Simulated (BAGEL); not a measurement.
# BNH2F (SMILES N[B]F) at ROHF/def2-TZVP (density fitting with qzvpp-jkfit)

What is the vertical doublet–quartet gap of BNH2F at ROHF/def2-TZVP (density fitting with qzvpp-jkfit)? 

The calculation is run with BAGEL 1.2.2.

1 further run of the same task is left out (set aside as unsound or not needed).

### Step 1. Starting point

BNH2F has 5 atoms, charge 0, and is taken as a doublet. SMILES: `N[B]F`. The shape is that of a PBE0-D4/def2-TZVP optimisation. This is one conformer, not always the lowest.

Bond lengths: N1–B2 1.384 Å, B2–F3 1.324 Å, N1–H4 1.003 Å, N1–H5 1.010 Å. Angles: N1–B2–F3 122.6°, B2–N1–H4 122.5°, B2–N1–H5 122.8°, H4–N1–H5 114.7°.

### Step 2. The energy at ROHF/def2-TZVP (density fitting with qzvpp-jkfit)

input.json reads:

```json
{ "bagel" : [

{
  "title" : "molecule",
  "basis" : "def2-tzvp.json",
  "df_basis" : "qzvpp-jkfit",
  "angstrom" : "true",
  "geometry" : [
    { "atom" : "N", "xyz" : [      -0.315200,       0.284600,      -0.298300 ] },
    { "atom" : "B", "xyz" : [       0.256800,      -0.904700,       0.119300 ] },
    { "atom" : "F", "xyz" : [       1.186500,      -0.957100,       1.060600 ] },
    { "atom" : "H", "xyz" : [      -1.019600,       0.322000,      -1.012000 ] },
    { "atom" : "H", "xyz" : [      -0.058500,       1.181700,       0.088900 ] }
  ]
},

{ "title" : "rohf", "nopen" : 1 },

{ "title" : "print", "file" : "orbitals.molden", "orbitals" : "true" }

]}
```

The basis set def2-TZVP is read from a file made from the Basis Set Exchange's data (not shown).

Command:

```
$ BAGEL_NUM_THREADS=1 BAGEL input.json > input.out
```

Output:

```text
* using 1 threads per process

  ===============================================================
  ===============================================================

  *** Geometry ***

  { "atom" : "N", "xyz" : [     -0.595642,      0.537816,     -0.563705 ] },
  { "atom" : "B", "xyz" : [      0.485282,     -1.709635,      0.225444 ] },
  { "atom" : "F", "xyz" : [      2.242160,     -1.808657,      2.004244 ] },
  { "atom" : "H", "xyz" : [     -1.926765,      0.608492,     -1.912403 ] },
  { "atom" : "H", "xyz" : [     -0.110549,      2.233089,      0.167997 ] },

  Number of auxiliary basis functions:      265

  Since a DF basis is specified, we compute 2- and 3-index integrals:
    o Being stored without compression. Storage requirement is 0.023 GB

  Number of basis functions:      105
  Number of electrons      :       23

    * METHOD: MOLECULE                             0.11

  *** Open-shell HF ***

  === Nuclear Repulsion ===
    58.8227885921

      * DIIS with orbital gradients will be used.

  === ROHF iteration (def2-tzvp.json) ===
      0       -179.60883920          0.05061612           0.05
      1       -179.77466476          0.03241970           0.06
      2       -179.82925314          0.01919297           0.06
      3       -179.85841501          0.00157301           0.06
      4       -179.85929927          0.00063447           0.05
      5       -179.85947299          0.00018644           0.06
      6       -179.85950357          0.00004875           0.06
      7       -179.85951499          0.00001591           0.06
      8       -179.85951776          0.00000476           0.05
      9       -179.85951853          0.00000159           0.05
     10       -179.85951867          0.00000053           0.05
     11       -179.85951873          0.00000023           0.05
     12       -179.85951875          0.00000007           0.06
     13       -179.85951875          0.00000002           0.05
     14       -179.85951875          0.00000001           0.06
    * SCF iteration converged.

    * S^2 (ROHF) is 0.7500

    * Permanent dipole moment:
           (    0.520972,    -0.719411,     0.431211) a.u.

    * METHOD: ROHF                                 0.96

    * METHOD: PRINT                                0.01

  ===============================================================
```

Wall time 1.2 s (1 thread of Intel Xeon 6975P-C (Granite Rapids), shared host); peak memory 0.084 GiB.

### Step 3. The quartet

hf.json reads:

```json
{ "bagel": [

{
  "title": "molecule",
  "basis": "def2-tzvp.json",
  "df_basis": "qzvpp-jkfit",
  "angstrom": "true",
  "geometry": [
    { "atom": "N", "xyz": [      -0.315200,       0.284600,      -0.298300 ] },
    { "atom": "B", "xyz": [       0.256800,      -0.904700,       0.119300 ] },
    { "atom": "F", "xyz": [       1.186500,      -0.957100,       1.060600 ] },
    { "atom": "H", "xyz": [      -1.019600,       0.322000,      -1.012000 ] },
    { "atom": "H", "xyz": [      -0.058500,       1.181700,       0.088900 ] }
  ]
},

{
  "title": "rohf",
  "nopen": 3
},

{
  "title": "print",
  "file": "orbitals.molden",
  "orbitals": "true"
}

]}
```

The basis set def2-TZVP is read from a file made from the Basis Set Exchange's data (not shown).

Command:

```
$ BAGEL_NUM_THREADS=1 BAGEL hf.json > hf.out
```

Output:

```text
* using 1 threads per process

  ===============================================================
  ===============================================================

  *** Geometry ***

  { "atom" : "N", "xyz" : [     -0.595642,      0.537816,     -0.563705 ] },
  { "atom" : "B", "xyz" : [      0.485282,     -1.709635,      0.225444 ] },
  { "atom" : "F", "xyz" : [      2.242160,     -1.808657,      2.004244 ] },
  { "atom" : "H", "xyz" : [     -1.926765,      0.608492,     -1.912403 ] },
  { "atom" : "H", "xyz" : [     -0.110549,      2.233089,      0.167997 ] },

  Number of auxiliary basis functions:      265

  Since a DF basis is specified, we compute 2- and 3-index integrals:
    o Being stored without compression. Storage requirement is 0.023 GB

  Number of basis functions:      105
  Number of electrons      :       23

    * METHOD: MOLECULE                             0.10

  *** Open-shell HF ***

  === Nuclear Repulsion ===
    58.8227885921

      * DIIS with orbital gradients will be used.

  === ROHF iteration (def2-tzvp.json) ===
      0       -179.42069013          0.04010189           0.05
      1       -179.53545935          0.02792043           0.06
      2       -179.57418546          0.01804308           0.05
      3       -179.60092429          0.00137050           0.05
      4       -179.60184685          0.00056131           0.06
      5       -179.60202159          0.00018898           0.05
      6       -179.60207545          0.00009114           0.06
      7       -179.60209377          0.00006193           0.05
      8       -179.60210023          0.00004758           0.06
      9       -179.60210711          0.00003362           0.05
     10       -179.60210962          0.00002071           0.06
     11       -179.60210978          0.00001149           0.06
     12       -179.60210978          0.00000375           0.06
     13       -179.60211032          0.00000157           0.06
     14       -179.60211037          0.00000058           0.05
     15       -179.60211040          0.00000033           0.06
     16       -179.60211041          0.00000026           0.06
     17       -179.60211041          0.00000024           0.06
     18       -179.60211041          0.00000024           0.06
     19       -179.60211041          0.00000024           0.05
     20       -179.60211041          0.00000024           0.06
     21       -179.60211040          0.00000022           0.05
     22       -179.60211040          0.00000017           0.06
     23       -179.60211041          0.00000010           0.05
     24       -179.60211041          0.00000005           0.06
     25       -179.60211041          0.00000003           0.06
     26       -179.60211040          0.00000003           0.06
     27       -179.60211040          0.00000002           0.05
     28       -179.60211040          0.00000001           0.05
     29       -179.60211040          0.00000000           0.06
    * SCF iteration converged.

    * S^2 (ROHF) is 3.7500

    * Permanent dipole moment:
           (   -0.280496,     0.391907,    -0.231792) a.u.

    * METHOD: ROHF                                 1.75

    * METHOD: PRINT                                0.02

  ===============================================================
```

It took 2 s on 1 thread of Intel Xeon 6975P-C (Granite Rapids), shared host; peak memory 0.084 GiB.

### Step 4. Outcome

At ROHF/def2-TZVP (density fitting with qzvpp-jkfit):

| quantity | value |
| --- | --- |
| doublet: total energy | -179.85952 Eh |
| doublet: dipole moment | 2.51 D |
| doublet: ⟨S²⟩ | 0.750 |
| quartet: total energy | -179.60211 Eh |
| quartet: dipole moment | 1.36 D |
| quartet: ⟨S²⟩ | 3.750 |
| vertical energy of the quartet above the doublet | 7.004 eV |

**Reading.** At this shape the quartet lies 7.00 eV (676 kJ/mol) above the doublet.
